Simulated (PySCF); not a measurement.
PySCF input:

```python
from pyscf import gto, scf, dft

mol = gto.M(
    atom='''
    O     0.00000000    0.00000000    0.00000000
    ''',
    basis='def2-tzvpd',
    charge=1,
    spin=3,
    symmetry='D2h',
    verbose=4,
)

mf = dft.UKS(mol, xc='m062x').density_fit(auxbasis='def2-universal-jkfit')
mf.grids.level = 4
mf.conv_tol = 1e-9
mf.max_cycle = 100
mf.max_memory = 1500
mf.kernel()
if not mf.converged:
    mf = mf.newton()
    mf.kernel(mf.make_rdm1())
mf.analyze()
```

**Question.** What final total energy does it print?

**Answer.** -74.56469 Eh (M06-2X/def2-TZVPD).
